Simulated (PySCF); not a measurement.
# 2-fluorobutane: core binding energies at several levels of theory, part 2 of 3

PySCF 2.14.0. Atoms count from 0. Earlier steps stand in the parts before.

## Step 6: Core-electron binding energies: PBE, X2C

Job settings and geometry (Å):

```
{"job": {"kind": "xps", "xc": "PBE"}, "charge": 0, "multiplicity": 1}
C      1.927173    -0.016097     0.254930
C      0.480852     0.407830     0.445723
C     -0.481058    -0.324475    -0.469915
C     -1.931496     0.033084    -0.248556
F     -0.330647    -1.688615    -0.269033
H      2.273997     0.191863    -0.769934
H      2.037607    -1.095596     0.432359
H      2.596105     0.514726     0.948314
H      0.366408     1.490277     0.266141
H      0.165945     0.229407     1.488611
H     -0.201413    -0.130813    -1.523297
H     -2.108654     1.097244    -0.463797
H     -2.579111    -0.566896    -0.903632
H     -2.219538    -0.163027     0.795826
```

Level: delta-SCF UKS PBE, pcX-2 on the ionised atom, pcseg-1 elsewhere, spin-free X2C.

Standard output:

```text
ground state, core basis on atom 0 (C), 146 functions
  cycle   1  E = -257.39481767  |g| = 6.00e-01
  cycle   2  E = -257.27735578  |g| = 9.56e-01
  cycle   3  E = -257.47908449  |g| = 9.57e-02
  cycle   4  E = -257.48046604  |g| = 4.53e-02
  cycle   5  E = -257.48086689  |g| = 5.73e-03
  cycle   6  E = -257.48087151  |g| = 2.90e-03
  cycle   7  E = -257.48087528  |g| = 3.40e-04
  E(ground) = -257.48105716 Eh
hole in C 1s of atom 0
  cycle   1  E = -246.28308713  |g| = 1.52e+00
  cycle   2  E = -245.46636928  |g| = 1.94e+00
  cycle   3  E = -246.78662425  |g| = 3.24e-01
  cycle   4  E = -246.82460069  |g| = 1.12e-01
  cycle   5  E = -246.82979488  |g| = 3.96e-02
  cycle   6  E = -246.83048809  |g| = 7.10e-03
  cycle   7  E = -246.83050188  |g| = 4.29e-03
  cycle   8  E = -246.83050904  |g| = 7.75e-04
  cycle   9  E = -246.83050868  |g| = 3.16e-04
  E(ion) = -246.83078806 Eh   <S^2> = 0.7603   hole on atom = 1.000   binding energy = 289.809 eV
ground state, core basis on atom 1 (C), 146 functions
  cycle   1  E = -257.48159574  |g| = 7.24e-02
  cycle   2  E = -257.48152995  |g| = 2.23e-02
  cycle   3  E = -257.48143899  |g| = 3.02e-02
  cycle   4  E = -257.48164229  |g| = 3.36e-03
  cycle   5  E = -257.48164316  |g| = 4.82e-04
  E(ground) = -257.48195479 Eh
hole in C 1s of atom 1
  cycle   1  E = -246.27235523  |g| = 1.53e+00
  cycle   2  E = -245.24132733  |g| = 2.10e+00
  cycle   3  E = -246.76470000  |g| = 3.95e-01
  cycle   4  E = -246.79817186  |g| = 2.91e-01
  cycle   5  E = -246.82474189  |g| = 5.72e-02
  cycle   6  E = -246.82590213  |g| = 1.50e-02
  cycle   7  E = -246.82601019  |g| = 3.07e-03
  cycle   8  E = -246.82601540  |g| = 6.69e-04
  cycle   9  E = -246.82601583  |g| = 3.09e-04
  E(ion) = -246.82630524 Eh   <S^2> = 0.7606   hole on atom = 1.000   binding energy = 289.955 eV
ground state, core basis on atom 2 (C), 146 functions
  cycle   1  E = -257.48565113  |g| = 7.66e-02
  cycle   2  E = -257.48533091  |g| = 5.01e-02
  cycle   3  E = -257.48543997  |g| = 4.52e-02
  cycle   4  E = -257.48580035  |g| = 6.69e-03
  cycle   5  E = -257.48581023  |g| = 5.81e-04
  cycle   6  E = -257.48580984  |g| = 1.10e-04
  E(ground) = -257.48579361 Eh
hole in C 1s of atom 2
  cycle   1  E = -246.20831594  |g| = 1.52e+00
  cycle   2  E = -243.57551737  |g| = 2.75e+00
  cycle   3  E = -246.60216022  |g| = 5.92e-01
  cycle   4  E = -246.67125954  |g| = 4.92e-01
  cycle   5  E = -246.75233016  |g| = 1.23e-01
  cycle   6  E = -246.75674081  |g| = 4.78e-02
  cycle   7  E = -246.75777407  |g| = 5.84e-03
  cycle   8  E = -246.75779015  |g| = 1.59e-03
  cycle   9  E = -246.75779171  |g| = 8.13e-04
  cycle  10  E = -246.75779180  |g| = 2.50e-04
  E(ion) = -246.75776587 Eh   <S^2> = 0.7619   hole on atom = 1.000   binding energy = 291.925 eV
ground state, core basis on atom 3 (C), 146 functions
  cycle   1  E = -257.48132913  |g| = 7.49e-02
  cycle   2  E = -257.48112903  |g| = 4.02e-02
  cycle   3  E = -257.48110030  |g| = 4.29e-02
  cycle   4  E = -257.48143393  |g| = 5.37e-03
  cycle   5  E = -257.48143845  |g| = 5.89e-04
  cycle   6  E = -257.48143917  |g| = 9.77e-05
  E(ground) = -257.48139518 Eh
hole in C 1s of atom 3
  cycle   1  E = -246.27742180  |g| = 1.52e+00
  cycle   2  E = -245.42996569  |g| = 1.97e+00
  cycle   3  E = -246.76552678  |g| = 3.87e-01
  cycle   4  E = -246.79385201  |g| = 2.97e-01
  cycle   5  E = -246.82277258  |g| = 4.73e-02
  cycle   6  E = -246.82346834  |g| = 1.91e-02
  cycle   7  E = -246.82364702  |g| = 2.80e-03
  cycle   8  E = -246.82365132  |g| = 7.98e-04
  cycle   9  E = -246.82365212  |g| = 3.40e-04
  E(ion) = -246.82367324 Eh   <S^2> = 0.7602   hole on atom = 1.000   binding energy = 290.011 eV
ground state, core basis on atom 4 (F), 146 functions
  cycle   1  E = -257.53188764  |g| = 1.36e-01
  cycle   2  E = -257.53157949  |g| = 5.48e-02
  cycle   3  E = -257.53107906  |g| = 8.06e-02
  cycle   4  E = -257.53201927  |g| = 3.32e-03
  cycle   5  E = -257.53202165  |g| = 1.08e-03
  cycle   6  E = -257.53202272  |g| = 1.01e-04
  E(ground) = -257.53206225 Eh
hole in F 1s of atom 4
  cycle   1  E = -231.23799591  |g| = 2.61e+00
  cycle   2  E = -230.80572892  |g| = 2.45e+00
  cycle   3  E = -232.05324557  |g| = 4.82e-01
  cycle   4  E = -232.09463572  |g| = 3.23e-01
  cycle   5  E = -232.14393572  |g| = 3.98e-02
  cycle   6  E = -232.14450578  |g| = 1.09e-02
  cycle   7  E = -232.14456194  |g| = 3.05e-03
  cycle   8  E = -232.14456631  |g| = 7.18e-04
  cycle   9  E = -232.14456719  |g| = 1.06e-04
  E(ion) = -232.14431854 Eh   <S^2> = 0.7544   hole on atom = 1.000   binding energy = 690.836 eV
```

Run time: 17 s. Hardware: 1 thread of Arm Neoverse V2, shared host; peak memory 0.54 GiB.

Binding energies by hole, beside the orbital energy of the ground state; the difference holds orbital relaxation and, for a density functional, its self-interaction error:

```csv
hole,stands for,environment,ΔSCF (eV),−ε (eV),⟨S²⟩
C1s on C0,C0,methyl carbon,289.81,268.8,0.760
C1s on C1,C1,sp3 CH2,289.95,269.1,0.761
C1s on C2,C2,sp3 CH bonded to F,291.92,271.0,0.762
C1s on C3,C3,methyl carbon,290.01,269.0,0.760
F1s on F4,F4,fluorine on an sp3 carbon,690.84,659.9,0.754
```

## Step 7: X-ray photoelectron lines: HF, X2C

Same as in step 6 but for these lines:

```diff
@@ -1,2 +1,2 @@
-{"job": {"kind": "xps", "xc": "PBE"}, "charge": 0, "multiplicity": 1}
+{"job": {"kind": "xps", "xc": "HF"}, "charge": 0, "multiplicity": 1}
 C      1.927173    -0.016097     0.254930
```

Level: delta-SCF UKS HF, pcX-2 on the ionised atom, pcseg-1 elsewhere, spin-free X2C.

Standard output:

```text
ground state, core basis on atom 0 (C), 146 functions
  cycle   1  E = -256.16433806  |g| = 5.56e-01
  cycle   2  E = -256.23027177  |g| = 3.02e-01
  cycle   3  E = -256.24666061  |g| = 6.25e-02
  cycle   4  E = -256.24781740  |g| = 1.17e-02
  cycle   5  E = -256.24785581  |g| = 2.87e-03
  cycle   6  E = -256.24785906  |g| = 7.53e-04
  cycle   7  E = -256.24785934  |g| = 2.01e-04
  E(ground) = -256.24785934 Eh
hole in C 1s of atom 0
  cycle   1  E = -245.02547721  |g| = 1.49e+00
  cycle   2  E = -245.39071869  |g| = 7.36e-01
  cycle   3  E = -245.56629076  |g| = 9.89e-02
  cycle   4  E = -245.57039842  |g| = 2.11e-02
  cycle   5  E = -245.57095376  |g| = 1.39e-02
  cycle   6  E = -245.57132797  |g| = 7.21e-03
  cycle   7  E = -245.57145091  |g| = 2.41e-03
  cycle   8  E = -245.57146032  |g| = 8.63e-04
  cycle   9  E = -245.57146124  |g| = 2.48e-04
  E(ion) = -245.57146124 Eh   <S^2> = 0.7855   hole on atom = 1.000   binding energy = 290.520 eV
ground state, core basis on atom 1 (C), 146 functions
  cycle   1  E = -256.25074852  |g| = 2.74e-02
  cycle   2  E = -256.25083885  |g| = 4.16e-03
  cycle   3  E = -256.25084348  |g| = 1.66e-03
  cycle   4  E = -256.25084421  |g| = 3.42e-04
  E(ground) = -256.25084421 Eh
hole in C 1s of atom 1
  cycle   1  E = -245.01667811  |g| = 1.50e+00
  cycle   2  E = -245.36683046  |g| = 7.75e-01
  cycle   3  E = -245.56318401  |g| = 1.10e-01
  cycle   4  E = -245.56817838  |g| = 2.54e-02
  cycle   5  E = -245.56870525  |g| = 1.61e-02
  cycle   6  E = -245.56910614  |g| = 9.05e-03
  cycle   7  E = -245.56930956  |g| = 3.05e-03
  cycle   8  E = -245.56932933  |g| = 8.91e-04
  cycle   9  E = -245.56933062  |g| = 3.06e-04
  E(ion) = -245.56933062 Eh   <S^2> = 0.7863   hole on atom = 1.000   binding energy = 290.659 eV
ground state, core basis on atom 2 (C), 146 functions
  cycle   1  E = -256.25553787  |g| = 3.39e-02
  cycle   2  E = -256.25569841  |g| = 7.27e-03
  cycle   3  E = -256.25570986  |g| = 3.12e-03
  cycle   4  E = -256.25571217  |g| = 5.89e-04
  cycle   5  E = -256.25571230  |g| = 2.47e-04
  E(ground) = -256.25571230 Eh
hole in C 1s of atom 2
  cycle   1  E = -244.94340351  |g| = 1.49e+00
  cycle   2  E = -245.26079936  |g| = 8.40e-01
  cycle   3  E = -245.48168720  |g| = 1.55e-01
  cycle   4  E = -245.49033363  |g| = 4.70e-02
  cycle   5  E = -245.49139014  |g| = 1.90e-02
  cycle   6  E = -245.49197924  |g| = 1.21e-02
  cycle   7  E = -245.49240784  |g| = 5.68e-03
  cycle   8  E = -245.49250651  |g| = 2.67e-03
  cycle   9  E = -245.49252402  |g| = 1.52e-03
  cycle  10  E = -245.49253045  |g| = 6.00e-04
  cycle  11  E = -245.49253139  |g| = 1.83e-04
  E(ion) = -245.49253139 Eh   <S^2> = 0.7995   hole on atom = 1.000   binding energy = 292.881 eV
ground state, core basis on atom 3 (C), 146 functions
  cycle   1  E = -256.24824817  |g| = 2.56e-02
  cycle   2  E = -256.24832810  |g| = 5.43e-03
  cycle   3  E = -256.24833545  |g| = 2.09e-03
  cycle   4  E = -256.24833672  |g| = 4.91e-04
  E(ground) = -256.24833672 Eh
hole in C 1s of atom 3
  cycle   1  E = -245.01767285  |g| = 1.49e+00
  cycle   2  E = -245.38586060  |g| = 7.28e-01
  cycle   3  E = -245.55637440  |g| = 1.01e-01
  cycle   4  E = -245.56047249  |g| = 2.50e-02
  cycle   5  E = -245.56096219  |g| = 1.57e-02
  cycle   6  E = -245.56137772  |g| = 8.25e-03
  cycle   7  E = -245.56154241  |g| = 2.78e-03
  cycle   8  E = -245.56155654  |g| = 8.43e-04
  cycle   9  E = -245.56155767  |g| = 2.33e-04
  E(ion) = -245.56155767 Eh   <S^2> = 0.7844   hole on atom = 1.000   binding energy = 290.802 eV
ground state, core basis on atom 4 (F), 146 functions
  cycle   1  E = -256.30224170  |g| = 3.98e-02
  cycle   2  E = -256.30234981  |g| = 7.46e-03
  cycle   3  E = -256.30235781  |g| = 3.87e-03
  cycle   4  E = -256.30236001  |g| = 5.09e-04
  cycle   5  E = -256.30236010  |g| = 1.88e-04
  E(ground) = -256.30236010 Eh
hole in F 1s of atom 4
  cycle   1  E = -230.01222014  |g| = 2.56e+00
  cycle   2  E = -230.68049760  |g| = 1.17e+00
  cycle   3  E = -230.90577987  |g| = 8.32e-02
  cycle   4  E = -230.90759583  |g| = 1.84e-02
  cycle   5  E = -230.90781049  |g| = 8.48e-03
  cycle   6  E = -230.90786252  |g| = 2.50e-03
  cycle   7  E = -230.90786809  |g| = 7.05e-04
  cycle   8  E = -230.90786862  |g| = 2.18e-04
  E(ion) = -230.90786862 Eh   <S^2> = 0.7615   hole on atom = 1.000   binding energy = 691.019 eV
```

It took 15 s on 1 thread of Arm Neoverse V2, shared host; peak memory 0.56 GiB.

Binding energies by hole, beside the orbital energy of the ground state; the difference holds orbital relaxation and, for a density functional, its self-interaction error:

```csv
hole,stands for,environment,ΔSCF (eV),−ε (eV),⟨S²⟩
C1s on C0,C0,methyl carbon,290.52,305.4,0.785
C1s on C1,C1,sp3 CH2,290.66,305.7,0.786
C1s on C2,C2,sp3 CH bonded to F,292.88,307.8,0.799
C1s on C3,C3,methyl carbon,290.80,305.6,0.784
F1s on F4,F4,fluorine on an sp3 carbon,691.02,715.4,0.761
```

## Step 8: Core holes by ΔSCF: SCAN, X2C

Same as in step 7 but for these lines:

```diff
@@ -1,2 +1,2 @@
-{"job": {"kind": "xps", "xc": "HF"}, "charge": 0, "multiplicity": 1}
+{"job": {"kind": "xps", "basis": "pcX-1"}, "charge": 0, "multiplicity": 1}
 C      1.927173    -0.016097     0.254930
```

Level: delta-SCF UKS SCAN, pcX-1 on the ionised atom, pcseg-1 elsewhere, spin-free X2C.

Standard output:

```text
ground state, core basis on atom 0 (C), 125 functions
  cycle   1  E = -257.60070558  |g| = 5.78e-01
  cycle   2  E = -257.53865989  |g| = 8.15e-01
  cycle   3  E = -257.67412347  |g| = 1.04e-01
  cycle   4  E = -257.67593417  |g| = 3.65e-02
  cycle   5  E = -257.67620394  |g| = 6.15e-03
  cycle   6  E = -257.67621092  |g| = 2.78e-03
  cycle   7  E = -257.67621123  |g| = 4.91e-04
  E(ground) = -257.68028567 Eh
hole in C 1s of atom 0
  cycle   1  E = -246.44489930  |g| = 1.50e+00
  cycle   2  E = -245.95174513  |g| = 1.68e+00
  cycle   3  E = -246.95920369  |g| = 3.07e-01
  cycle   4  E = -246.99324762  |g| = 7.14e-02
  cycle   5  E = -246.99516223  |g| = 3.37e-02
  cycle   6  E = -246.99570177  |g| = 4.88e-03
  cycle   7  E = -246.99571247  |g| = 3.94e-03
  cycle   8  E = -246.99571879  |g| = 1.46e-03
  cycle   9  E = -246.99572149  |g| = 5.59e-04
  cycle  10  E = -246.99572086  |g| = 2.68e-04
  E(ion) = -246.99931890 Eh   <S^2> = 0.7673   hole on atom = 1.000   binding energy = 290.644 eV
ground state, core basis on atom 1 (C), 125 functions
  cycle   1  E = -257.67632706  |g| = 4.55e-02
  cycle   2  E = -257.67604337  |g| = 5.49e-02
  cycle   3  E = -257.67678673  |g| = 2.97e-03
  cycle   4  E = -257.67678802  |g| = 2.75e-03
  cycle   5  E = -257.67678963  |g| = 5.91e-04
  cycle   6  E = -257.67678999  |g| = 1.06e-04
  E(ground) = -257.68109159 Eh
hole in C 1s of atom 1
  cycle   1  E = -246.43324585  |g| = 1.51e+00
  cycle   2  E = -245.77193445  |g| = 1.82e+00
  cycle   3  E = -246.93806137  |g| = 3.72e-01
  cycle   4  E = -246.97469996  |g| = 2.22e-01
  cycle   5  E = -246.98976413  |g| = 5.10e-02
  cycle   6  E = -246.99062827  |g| = 1.26e-02
  cycle   7  E = -246.99071167  |g| = 3.62e-03
  cycle   8  E = -246.99072243  |g| = 1.27e-03
  cycle   9  E = -246.99072379  |g| = 5.69e-04
  cycle  10  E = -246.99072439  |g| = 2.96e-04
  E(ion) = -246.99459465 Eh   <S^2> = 0.7684   hole on atom = 1.000   binding energy = 290.794 eV
ground state, core basis on atom 2 (C), 125 functions
  cycle   1  E = -257.67658712  |g| = 4.36e-02
  cycle   2  E = -257.67629700  |g| = 5.46e-02
  cycle   3  E = -257.67698221  |g| = 5.23e-03
  cycle   4  E = -257.67698413  |g| = 4.33e-03
  cycle   5  E = -257.67698672  |g| = 6.03e-04
  cycle   6  E = -257.67698798  |g| = 1.37e-04
  E(ground) = -257.68028369 Eh
hole in C 1s of atom 2
  cycle   1  E = -246.36235199  |g| = 1.50e+00
  cycle   2  E = -244.93883484  |g| = 2.23e+00
  cycle   3  E = -246.83999576  |g| = 4.09e-01
  cycle   4  E = -246.90044348  |g| = 1.69e-01
  cycle   5  E = -246.91191925  |g| = 8.29e-02
  cycle   6  E = -246.91435962  |g| = 2.59e-02
  cycle   7  E = -246.91461402  |g| = 7.02e-03
  cycle   8  E = -246.91465459  |g| = 2.75e-03
  cycle   9  E = -246.91466285  |g| = 1.59e-03
  cycle  10  E = -246.91466483  |g| = 5.80e-04
  cycle  11  E = -246.91466487  |g| = 1.41e-04
  E(ion) = -246.91897430 Eh   <S^2> = 0.7727   hole on atom = 1.000   binding energy = 292.830 eV
ground state, core basis on atom 3 (C), 125 functions
  cycle   1  E = -257.67597154  |g| = 4.33e-02
  cycle   2  E = -257.67569569  |g| = 5.40e-02
  cycle   3  E = -257.67636713  |g| = 4.72e-03
  cycle   4  E = -257.67636766  |g| = 4.43e-03
  cycle   5  E = -257.67637175  |g| = 4.66e-04
  E(ground) = -257.68052925 Eh
hole in C 1s of atom 3
  cycle   1  E = -246.43789967  |g| = 1.50e+00
  cycle   2  E = -245.92032064  |g| = 1.70e+00
  cycle   3  E = -246.94035206  |g| = 3.56e-01
  cycle   4  E = -246.97000980  |g| = 2.28e-01
  cycle   5  E = -246.98664719  |g| = 4.15e-02
  cycle   6  E = -246.98714243  |g| = 1.58e-02
  cycle   7  E = -246.98727127  |g| = 3.21e-03
  cycle   8  E = -246.98728203  |g| = 1.25e-03
  cycle   9  E = -246.98728329  |g| = 7.12e-04
  cycle  10  E = -246.98728354  |g| = 2.87e-04
  E(ion) = -246.99104986 Eh   <S^2> = 0.7673   hole on atom = 1.000   binding energy = 290.876 eV
ground state, core basis on atom 4 (F), 125 functions
  cycle   1  E = -257.67258329  |g| = 4.56e-02
  cycle   2  E = -257.67242387  |g| = 4.18e-02
  cycle   3  E = -257.67284018  |g| = 8.38e-03
  cycle   4  E = -257.67285774  |g| = 1.79e-03
  cycle   5  E = -257.67285852  |g| = 3.38e-04
  E(ground) = -257.67908970 Eh
hole in F 1s of atom 4
  cycle   1  E = -231.35999119  |g| = 2.57e+00
  cycle   2  E = -231.22596058  |g| = 2.13e+00
  cycle   3  E = -232.18268767  |g| = 3.72e-01
  cycle   4  E = -232.21593806  |g| = 1.87e-01
  cycle   5  E = -232.23315414  |g| = 3.14e-02
  cycle   6  E = -232.23354552  |g| = 7.21e-03
  cycle   7  E = -232.23356869  |g| = 2.21e-03
  cycle   8  E = -232.23357064  |g| = 7.79e-04
  cycle   9  E = -232.23357155  |g| = 1.59e-04
  E(ion) = -232.24558613 Eh   <S^2> = 0.7565   hole on atom = 1.000   binding energy = 692.081 eV
```

Wall time 24 s (1 thread of Arm Neoverse V2, shared host); peak memory 0.49 GiB.

Binding energies by hole, beside the orbital energy of the ground state; the difference holds orbital relaxation and, for a density functional, its self-interaction error:

```csv
hole,stands for,environment,ΔSCF (eV),−ε (eV),⟨S²⟩
C1s on C0,C0,methyl carbon,290.64,273.2,0.767
C1s on C1,C1,sp3 CH2,290.79,273.6,0.768
C1s on C2,C2,sp3 CH bonded to F,292.83,275.5,0.773
C1s on C3,C3,methyl carbon,290.88,273.5,0.767
F1s on F4,F4,fluorine on an sp3 carbon,692.08,665.5,0.756
```

## Step 9: Core-electron binding energies: SCAN, X2C

Same as in step 8 but for these lines:

```diff
@@ -1,2 +1,2 @@
-{"job": {"kind": "xps", "basis": "pcX-1"}, "charge": 0, "multiplicity": 1}
+{"job": {"kind": "xps", "basis": "def2-TZVP"}, "charge": 0, "multiplicity": 1}
 C      1.927173    -0.016097     0.254930
```

With the program's defaults for keys left out, this is: delta-SCF UKS SCAN, def2-TZVP on the ionised atom, pcseg-1 elsewhere, spin-free X2C.

Standard output:

```text
ground state, core basis on atom 0 (C), 132 functions
  cycle   1  E = -257.61638637  |g| = 5.85e-01
  cycle   2  E = -257.55078731  |g| = 8.27e-01
  cycle   3  E = -257.69238509  |g| = 1.03e-01
  cycle   4  E = -257.69419914  |g| = 3.58e-02
  cycle   5  E = -257.69445727  |g| = 6.85e-03
  cycle   6  E = -257.69446661  |g| = 3.04e-03
  cycle   7  E = -257.69446827  |g| = 5.51e-04
  cycle   8  E = -257.69446870  |g| = 1.08e-04
  E(ground) = -257.69902735 Eh
hole in C 1s of atom 0
  cycle   1  E = -246.46211757  |g| = 1.46e+00
  cycle   2  E = -245.99703253  |g| = 1.55e+00
  cycle   3  E = -246.94947929  |g| = 3.43e-01
  cycle   4  E = -246.99737161  |g| = 7.33e-02
  cycle   5  E = -246.99967685  |g| = 2.69e-02
  cycle   6  E = -247.00001945  |g| = 6.17e-03
  cycle   7  E = -247.00003543  |g| = 4.39e-03
  cycle   8  E = -247.00004421  |g| = 1.55e-03
  cycle   9  E = -247.00004611  |g| = 5.25e-04
  cycle  10  E = -247.00004689  |g| = 3.12e-04
  E(ion) = -247.00374175 Eh   <S^2> = 0.7663   hole on atom = 1.000   binding energy = 291.034 eV
ground state, core basis on atom 1 (C), 132 functions
  cycle   1  E = -257.69566487  |g| = 2.20e-02
  cycle   2  E = -257.69561681  |g| = 2.54e-02
  cycle   3  E = -257.69577587  |g| = 2.44e-03
  cycle   4  E = -257.69577797  |g| = 1.50e-03
  cycle   5  E = -257.69577778  |g| = 4.50e-04
  E(ground) = -257.70059231 Eh
hole in C 1s of atom 1
  cycle   1  E = -246.45129761  |g| = 1.47e+00
  cycle   2  E = -245.80753524  |g| = 1.70e+00
  cycle   3  E = -246.92693639  |g| = 4.11e-01
  cycle   4  E = -246.97911634  |g| = 2.27e-01
  cycle   5  E = -246.99519650  |g| = 4.22e-02
  cycle   6  E = -246.99581759  |g| = 1.31e-02
  cycle   7  E = -246.99590846  |g| = 3.64e-03
  cycle   8  E = -246.99592020  |g| = 1.45e-03
  cycle   9  E = -246.99592388  |g| = 5.68e-04
  cycle  10  E = -246.99592324  |g| = 3.61e-04
  E(ion) = -246.99984264 Eh   <S^2> = 0.7675   hole on atom = 1.000   binding energy = 291.182 eV
ground state, core basis on atom 2 (C), 132 functions
  cycle   1  E = -257.70011222  |g| = 2.50e-02
  cycle   2  E = -257.70002221  |g| = 3.30e-02
  cycle   3  E = -257.70023515  |g| = 6.24e-03
  cycle   4  E = -257.70024047  |g| = 2.35e-03
  cycle   5  E = -257.70024109  |g| = 3.50e-04
  E(ground) = -257.70403962 Eh
hole in C 1s of atom 2
  cycle   1  E = -246.38570738  |g| = 1.47e+00
  cycle   2  E = -244.98642440  |g| = 2.12e+00
  cycle   3  E = -246.83507487  |g| = 4.41e-01
  cycle   4  E = -246.91251537  |g| = 1.55e-01
  cycle   5  E = -246.92251283  |g| = 7.51e-02
  cycle   6  E = -246.92462309  |g| = 2.70e-02
  cycle   7  E = -246.92489079  |g| = 7.20e-03
  cycle   8  E = -246.92493058  |g| = 3.00e-03
  cycle   9  E = -246.92494113  |g| = 1.63e-03
  cycle  10  E = -246.92494256  |g| = 6.23e-04
  cycle  11  E = -246.92494304  |g| = 1.45e-04
  E(ion) = -246.92923214 Eh   <S^2> = 0.7719   hole on atom = 1.000   binding energy = 293.197 eV
ground state, core basis on atom 3 (C), 132 functions
  cycle   1  E = -257.69499383  |g| = 2.15e-02
  cycle   2  E = -257.69494818  |g| = 2.53e-02
  cycle   3  E = -257.69508841  |g| = 4.33e-03
  cycle   4  E = -257.69509162  |g| = 2.61e-03
  cycle   5  E = -257.69509242  |g| = 2.64e-04
  E(ground) = -257.69974089 Eh
hole in C 1s of atom 3
  cycle   1  E = -246.45533623  |g| = 1.47e+00
  cycle   2  E = -245.96531192  |g| = 1.58e+00
  cycle   3  E = -246.93003437  |g| = 3.94e-01
  cycle   4  E = -246.97380349  |g| = 2.34e-01
  cycle   5  E = -246.99168515  |g| = 3.33e-02
  cycle   6  E = -246.99200548  |g| = 1.62e-02
  cycle   7  E = -246.99214379  |g| = 3.11e-03
  cycle   8  E = -246.99215293  |g| = 1.38e-03
  cycle   9  E = -246.99215496  |g| = 6.66e-04
  cycle  10  E = -246.99215536  |g| = 3.46e-04
  E(ion) = -246.99600145 Eh   <S^2> = 0.7663   hole on atom = 1.000   binding energy = 291.264 eV
ground state, core basis on atom 4 (F), 132 functions
  cycle   1  E = -257.73497116  |g| = 4.81e-02
  cycle   2  E = -257.73465220  |g| = 6.14e-02
  cycle   3  E = -257.73515510  |g| = 1.32e-02
  cycle   4  E = -257.73517760  |g| = 3.53e-03
  cycle   5  E = -257.73517982  |g| = 4.56e-04
  E(ground) = -257.74105886 Eh
hole in F 1s of atom 4
  cycle   1  E = -231.40880386  |g| = 2.46e+00
  cycle   2  E = -231.29861335  |g| = 1.90e+00
  cycle   3  E = -232.20685845  |g| = 4.16e-01
  cycle   4  E = -232.25702180  |g| = 1.80e-01
  cycle   5  E = -232.27261743  |g| = 3.71e-02
  cycle   6  E = -232.27316256  |g| = 7.10e-03
  cycle   7  E = -232.27318637  |g| = 2.16e-03
  cycle   8  E = -232.27318888  |g| = 9.37e-04
  cycle   9  E = -232.27318983  |g| = 1.35e-04
  E(ion) = -232.28527687 Eh   <S^2> = 0.7563   hole on atom = 1.000   binding energy = 692.687 eV
```

Run time: 27 s. Hardware: 1 thread of Arm Neoverse V2, shared host; peak memory 0.49 GiB.

Binding energies by hole, beside the orbital energy of the ground state; the difference holds orbital relaxation and, for a density functional, its self-interaction error:

```csv
hole,stands for,environment,ΔSCF (eV),−ε (eV),⟨S²⟩
C1s on C0,C0,methyl carbon,291.03,273.3,0.766
C1s on C1,C1,sp3 CH2,291.18,273.6,0.767
C1s on C2,C2,sp3 CH bonded to F,293.20,275.5,0.772
C1s on C3,C3,methyl carbon,291.26,273.5,0.766
F1s on F4,F4,fluorine on an sp3 carbon,692.69,666.0,0.756
```

[end of part 2 of 3]
